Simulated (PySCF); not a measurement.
3-methyltetrahydrofuran, `C1OCC[C@@H]1C`. Method used: PBE0-D3(BJ)/def2-SVP geometry optimisation, gas phase in PySCF 2.14.0.

```
atom  x, y, z in Å
C1    -1.9972   -0.5069   -0.0706
C2    -0.6142   -0.0730    0.3760
C3     0.5229   -1.0500    0.0250
C4     1.7001   -0.1268   -0.3487
O5     1.2807    1.1924   -0.0869
C6    -0.1076    1.2182   -0.2663
H7    -2.0291   -0.6638   -1.1614
H8    -2.2980   -1.4503    0.4099
H9    -2.7573    0.2492    0.1813
H10   -0.6167    0.0843    1.4677
H11    0.2386   -1.6915   -0.8240
H12    0.7617   -1.7149    0.8674
H13    2.6130   -0.3173    0.2351
H14    1.9583   -0.2423   -1.4198
H15   -0.5056    2.1331    0.1971
H16   -0.3765    1.2354   -1.3461
```

Task: Which two atoms are farthest apart?

Result: H9···H13, 5.40 Å; the next longest distance is 5.04 Å.

Task: Work out the bond lengths C1–C2, C1–H7, C3–C4, C4–O5, O5–C6 in Å.

Result: For C1–C2 the difference vector is (1.3830, 0.4339, 0.4466) Å, of length 1.5167 Å. C1–C2 1.517; C1–H7 1.102; C3–C4 1.542; C4–O5 1.409; O5–C6 1.400 Å.

Task: What are the angles H7–C1–H9, C2–C1–H9, C3–C4–H14, C2–C6–H16, C2–C6–H15?

Result: From the scalar product of the two bond vectors; for H7–C1–H9 it is -0.3692 Å² over 1.1025 × 1.1013 Å², cos θ = -0.3040. H7–C1–H9 107.7°; C2–C1–H9 111.4°; C3–C4–H14 110.5°; C2–C6–H16 109.9°; C2–C6–H15 113.9°.

Task: Where is the centre of mass (commonest isotopes), and what is the radius of gyration?

Result: Mass 86.073 u; centre at (0.134, 0.119, -0.072) Å; Rg = √(Σ m r²/M) = 1.628 Å. As Ia + Ib + Ic = 2 Σ m r², the three principal moments sum to 456.1 u·Å².

Task: How far apart are these pairs, which share no bond: C2···H12, C4···H11, C4···H12, O5···H7, O5···H15, C6···H11?

Result: C2···H12 2.198 Å (2 bonds apart); C4···H11 2.193 Å (2 bonds apart); C4···H12 2.209 Å (2 bonds apart); O5···H7 3.944 Å (4 bonds apart); O5···H15 2.039 Å (2 bonds apart); C6···H11 2.983 Å (3 bonds apart).

Task: What is the repulsion energy of the bare nuclei, Σ ZA·ZB/RAB?

Result: 257.38 Eh over 120 pairs, with full nuclear charges and distances in bohr; the largest single term is 18.14 Eh (O5 with C6).

Task: Write the matrix of distances between heavy atoms (Å, lower triangle).

Result: 
```
C1    0.000
C2    1.517  0.000
C3    2.580  1.540  0.000
C4    3.727  2.426  1.542  0.000
O5    3.692  2.325  2.370  1.409  0.000
C6    2.566  1.529  2.372  2.255  1.400  0.000
```

No frequency check. One conformer, not necessarily the lowest.

Cost: the PBE0-D3(BJ)/def2-SVP geometry optimisation behind this (16 atoms in its input) took 58 s of wall time on one thread (processor not recorded).
